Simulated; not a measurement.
Start from `O/C=N/CF` and change one atom or group to get `C/N=C/O`.

PBE0-D4/def2-TZVP geometries, multiplicity 1. Each molecule was computed in one conformer, which needn't be the lowest.

```json
{"property": "LUMO energy (ωB97M-V/def2-TZVPP) / eV", "`O/C=N/CF`": "2.48"}
{"property": "ideal-gas entropy at 298 K and 1 bar (rigid rotor, harmonic PBE0-D4/def2-TZVP) / J/(mol·K)", "`O/C=N/CF`": "302"}
{"property": "HOMO energy (PBE/def2-TZVPP) / eV", "`O/C=N/CF`": "-6.55"}
{"property": "size of the dipole moment (ωB97M-V/def2-TZVPP) / D", "`O/C=N/CF`": "1.06"}
{"property": "zero-point energy (PBE0-D4/def2-TZVP) / kJ/mol", "`O/C=N/CF`": "177.8"}
{"property": "HOMO energy (ωB97M-V/def2-TZVPP) / eV", "`O/C=N/CF`": "-10.20"}
```

Give the same properties after the change, and the shifts. (Best estimate.)

The calculation gave: 
```
                                                                                  property  `C/N=C/O`  shift
                                                     LUMO energy (ωB97M-V/def2-TZVPP) / eV       2.78   0.30
ideal-gas entropy at 298 K and 1 bar (rigid rotor, harmonic PBE0-D4/def2-TZVP) / J/(mol·K)        284    -18
                                                         HOMO energy (PBE/def2-TZVPP) / eV      -6.19   0.36
                                        size of the dipole moment (ωB97M-V/def2-TZVPP) / D       0.77  -0.29
                                            zero-point energy (PBE0-D4/def2-TZVP) / kJ/mol      194.8   17.0
                                                     HOMO energy (ωB97M-V/def2-TZVPP) / eV      -9.90   0.30
```

Dipoles are sizes alone; their direction can turn.

Positive LUMOs are unbound, so they and the gaps depend on the basis.

Wall times of runs on species here (9 atoms): PBE0-D4/def2-TZVPP single point (2 runs), 1.2 to 3.2 s each; B97M-V/def2-TZVPP single point (2 runs), 3 to 11 s each; wB97M-V/def2-TZVPP single point (2 runs), 4 to 12 s each; PBE0-D4/def2-TZVP relaxation (2 runs), 11 to 29 s each; PBE0-D4/def2-TZVP vibrational analysis (2 runs), 50 s to 2.2 min each. They ran on 2 threads of Arm Neoverse V1 or Intel Xeon 6975P-C. The hosts were shared, so the times are rough. The program was a development build.
